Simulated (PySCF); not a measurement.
C2H2Cl, charge -1, singlet, at the geometry of the source list, atoms displaced at random by about 0.03 Å a coordinate; HF/cc-pVDZ, gradient by finite differences (PySCF).

Input for PySCF:
```python
from pyscf import gto, scf

mol = gto.M(
    atom='''
C    -0.30110318   -0.17867468   -0.02532892
C     0.97695770    0.13519787    0.07414826
Cl   -0.92698807   -1.74323116   -0.01125698
H    -1.06690448    0.62705555   -0.01162204
H     1.34826343    1.16414069   -0.02563831
''',
    basis='cc-pvdz',
    charge=-1,
    verbose=4,
)

mf = scf.RHF(mol)
mf.conv_tol = 1e-11
mf.kernel()
scan, done = mf.as_scanner(), []
scan.scf_summary = {}
def energy(d):
    c = mol.atom_coords()
    c[4, 0] += d
    e = scan(mol.set_geom_(c, unit='Bohr', inplace=False))
    done.append(scan.converged)
    return e
h = 1e-3
fd = (energy(h) - energy(-h)) / (2 * h)
print('dE/dx =', fd)
```

What the program printed (banner, timings and long lists left out):

```
PySCF version 2.14.0

[INPUT] verbose = 4
[INPUT] num. atoms = 5
[INPUT] num. electrons = 32
[INPUT] charge = -1
[INPUT] spin (= nelec alpha-beta = 2S) = 0
[INPUT] symmetry False subgroup None
[INPUT] Mole.unit = angstrom
[INPUT] Symbol           X                Y                Z      unit          X                Y                Z       unit  Magmom
[...]
nuclear repulsion = 81.823166538365
number of shells = 21
number of NR pGTOs = 107
number of NR cGTOs = 56
basis = cc-pvdz
ecp = {}

******** <class 'pyscf.scf.hf.RHF'> ********
method = RHF
initial guess = minao
damping factor = 0
level_shift factor = 0
DIIS = <class 'pyscf.scf.diis.CDIIS'>
diis_start_cycle = 1
diis_space = 8
diis_damp = 0
SCF conv_tol = 1e-11
SCF conv_tol_grad = None
SCF max_cycles = 50
direct_scf = True
direct_scf_tol = 1e-13
Set gradient conv threshold to 3.16228e-06
Initial guess from minao.
init E= -536.693597346095
[...]
cycle= 1 E= -536.226375135267  delta_E= 0.467  |g|= 0.414  |ddm|= 2.21
[...]
cycle= 2 E= -536.269260029655  delta_E= -0.0429  |g|= 0.243  |ddm|= 0.715
[...]
cycle= 3 E= -536.284123554822  delta_E= -0.0149  |g|= 0.0444  |ddm|= 0.281
[...]
cycle= 4 E= -536.285585723133  delta_E= -0.00146  |g|= 0.021  |ddm|= 0.117
[...]
cycle= 5 E= -536.285830976804  delta_E= -0.000245  |g|= 0.00773  |ddm|= 0.0484
[...]
cycle= 6 E= -536.285889828861  delta_E= -5.89e-05  |g|= 0.00278  |ddm|= 0.0307
[...]
cycle= 7 E= -536.285896361125  delta_E= -6.53e-06  |g|= 0.000731  |ddm|= 0.00977
[...]
cycle= 8 E= -536.285896802976  delta_E= -4.42e-07  |g|= 0.000227  |ddm|= 0.00201
[...]
cycle= 9 E= -536.28589688161  delta_E= -7.86e-08  |g|= 0.000102  |ddm|= 0.000887
[...]
cycle= 10 E= -536.285896901576  delta_E= -2e-08  |g|= 4.64e-05  |ddm|= 0.000462
[...]
cycle= 11 E= -536.285896906359  delta_E= -4.78e-09  |g|= 1.26e-05  |ddm|= 0.000284
[...]
cycle= 12 E= -536.285896906623  delta_E= -2.65e-10  |g|= 3.22e-06  |ddm|= 7.13e-05
[...]
cycle= 13 E= -536.285896906633  delta_E= -1.01e-11  |g|= 1.2e-06  |ddm|= 1.32e-05
[...]
cycle= 14 E= -536.285896906634  delta_E= -2.27e-13  |g|= 3.37e-07  |ddm|= 3.88e-06
[...]
Extra cycle  E= -536.285896906634  delta_E=    0  |g|= 1.76e-07  |ddm|= 1.17e-06
converged SCF energy = -536.285896906634
Create scanner for <class 'pyscf.scf.hf.RHF'>

WARN: Mole.unit (angstrom) is changed to Bohr

New geometry
   1 C     -0.301103180000  -0.178674680000  -0.025328920000 AA   -0.569002545436  -0.337646210594  -0.047864721831 Bohr
[...]
SCF conv_tol = 1e-11
SCF conv_tol_grad = None
SCF max_cycles = 50
direct_scf = True
direct_scf_tol = 1e-13
Set gradient conv threshold to 3.16228e-06
init E= -536.285839171545
[...]
cycle= 1 E= -536.285875098519  delta_E= -3.59e-05  |g|= 9.21e-05  |ddm|= 0.000426
[...]
cycle= 2 E= -536.285875101358  delta_E= -2.84e-09  |g|= 4.02e-05  |ddm|= 0.00016
[...]
cycle= 3 E= -536.285875101821  delta_E= -4.64e-10  |g|= 1.12e-05  |ddm|= 4.42e-05
[...]
cycle= 4 E= -536.285875101887  delta_E= -6.54e-11  |g|= 3.71e-06  |ddm|= 2.37e-05
[...]
cycle= 5 E= -536.285875101894  delta_E= -7.5e-12  |g|= 1.26e-06  |ddm|= 9.42e-06
[...]
Extra cycle  E= -536.285875101894  delta_E= 3.41e-13  |g|= 7.18e-07  |ddm|= 3.53e-06
converged SCF energy = -536.285875101894

WARN: Mole.unit (angstrom) is changed to Bohr

New geometry
   1 C     -0.301103180000  -0.178674680000  -0.025328920000 AA   -0.569002545436  -0.337646210594  -0.047864721831 Bohr
   2 C      0.976957700000   0.135197870000   0.074148260000 AA    1.846182488285   0.255486946925   0.140119904013 Bohr
   3 Cl    -0.926988070000  -1.743231160000  -0.011256980000 AA   -1.751753573039  -3.294229464208  -0.021272609190 Bohr
   4 H     -1.066904480000   0.627055550000  -0.011622040000 AA   -2.016157268272   1.184963254389  -0.021962472609 Bohr
   5 H      1.347734252789   1.164140690000  -0.025638310000 AA    2.546848626467   2.199907074562  -0.048449384197 Bohr

******** <class 'pyscf.scf.hf.RHF_Scanner'> ********
method = RHF_Scanner
initial guess = minao
damping factor = 0
level_shift factor = 0
DIIS = <class 'pyscf.scf.diis.CDIIS'>
diis_start_cycle = 1
diis_space = 8
diis_damp = 0
SCF conv_tol = 1e-11
SCF conv_tol_grad = None
SCF max_cycles = 50
direct_scf = True
direct_scf_tol = 1e-13
Set gradient conv threshold to 3.16228e-06
init E= -536.285990555952
[...]
cycle= 1 E= -536.285918634587  delta_E= 7.19e-05  |g|= 0.000184  |ddm|= 0.000853
[...]
cycle= 2 E= -536.285918645916  delta_E= -1.13e-08  |g|= 8e-05  |ddm|= 0.000321
[...]
cycle= 3 E= -536.285918647751  delta_E= -1.84e-09  |g|= 2.23e-05  |ddm|= 8.81e-05
[...]
cycle= 4 E= -536.285918648006  delta_E= -2.55e-10  |g|= 7.38e-06  |ddm|= 4.71e-05
[...]
cycle= 5 E= -536.285918648036  delta_E= -3e-11  |g|= 2.5e-06  |ddm|= 1.87e-05
[...]
cycle= 6 E= -536.285918648041  delta_E= -4.77e-12  |g|= 8.89e-07  |ddm|= 7.71e-06
[...]
Extra cycle  E= -536.285918648043  delta_E= -1.36e-12  |g|= 5.05e-07  |ddm|= 2.8e-06
converged SCF energy = -536.285918648043
dE/dx = 0.021773074365682987
```
